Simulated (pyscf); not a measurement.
## Four-centre exchange: H₃Si–SeH (SMILES [SiH3][SeH]) + H₂Se (SMILES [SeH2]) → HSe–SiH₂–SeH (SMILES [SeH][SiH2][SeH]) + H₂ (SMILES [H][H])

Gas phase, singlet surface, charge 0. Bonds broken: Si2–H4, Se7–H8. Bonds formed: Si2–Se7, H4–H8. Structures and frequencies: ωB97X-D3(BJ)/def2-SVP in PySCF.

Transition state (Å):

```xyz
9

Se    -0.5966    -1.5231     1.4251
Si    -1.0001     0.3723     0.2105
H     -1.2736    -2.4602     0.5221
H     -0.9899    -0.5990    -1.1700
H     -2.4142     0.7797     0.0294
H     -0.2898     1.2678     1.1714
Se    -0.1477     1.9016    -1.7331
H     -0.6873     0.2404    -1.6801
H      1.2231     1.3971    -1.5846
```

One imaginary mode, 1329i cm⁻¹; descent along it reached the two sides named.

| bond | change | reactant side (Å) | saddle | product side |
|---|---|---|---|---|
| Si2–H4 | breaks | 1.488 | 1.688 | 3.7 |
| Se7–H8 | breaks | 1.465 | 1.747 | 3.2 |
| Si2–Se7 | forms | 3.6 | 2.6 | 2.270 |
| H4–H8 | forms | 3.3 | 1.028 | 0.761 |

Electronic energies relative to the separated reactants (eV):

| level | barrier | reaction energy | reverse barrier |
|---|---|---|---|
| ωB97X-D3(BJ)/def2-TZVP | 1.82 | -0.63 | 2.45 |
| PBE/def2-TZVP | 1.45 | -0.48 | 1.93 |
| r²SCAN/def2-TZVP | 1.57 | -0.52 | 2.09 |
| B3LYP-D3(BJ)/def2-TZVP | 1.76 | -0.48 | 2.24 |
| PBE0-D3(BJ)/def2-TZVP | 1.58 | -0.52 | 2.10 |
| M06-2X/def2-TZVP | 1.86 | -0.54 | 2.39 |
| ωB97M-D3(BJ)/def2-TZVP | 1.92 | -0.43 | 2.35 |
| HF/def2-TZVP | 2.91 | -0.20 | 3.11 |

With ωB97M-D3(BJ)/def2-TZVP energies and thermal terms (ideal gas, 1 atm, RRHO with modes under 100 cm⁻¹ raised to 100, one conformer, R ln 2 for rigid chiral ones), in eV:

```
T (K)   ΔH‡   ΔG‡     ΔH     ΔG
-----  ----  ----  -----  -----
298    1.89  2.38  -0.46  -0.34
600    1.90  2.87  -0.41  -0.24
900    1.93  3.35  -0.37  -0.17
1200   1.97  3.81  -0.35  -0.10
```

This is the saddle that the search found; another between the same sides may lie lower. Elements up to Kr have no core potential and no relativistic terms here.
